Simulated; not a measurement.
System: rock-salt CaTe. Method: B3LYP (VWN-RPA form) (PAW).

Settings: plane-wave cutoff 460 eV, 8×8×8 k mesh, Fermi–Dirac smearing 0.01 eV, scalar-relativistic PAW data made under PBE.

Properties against volume:

| V (Å³/atom) | P (GPa) | direct gap at Γ (eV) | smallest gap on the k mesh (eV) |
|---|---|---|---|
| 31.298 | 3.11 | 4.323 | 2.743 |
| 31.996 | 2.08 | 4.344 | 2.807 |
| 32.838 | 0.97 | 4.356 | 2.878 |
| 33.423 | 0.28 | 4.257 | 2.923 |
| 34.522 | -0.86 | 4.082 | 3.000 |
| 35.364 | -1.62 | 3.955 | 3.052 |

The fundamental gap (2.94 eV at the equilibrium volume, on the SCF mesh) lies elsewhere than Γ–Γ.

Spin–orbit coupling is not included; with these elements it can move the gap by several tenths of an eV or more.
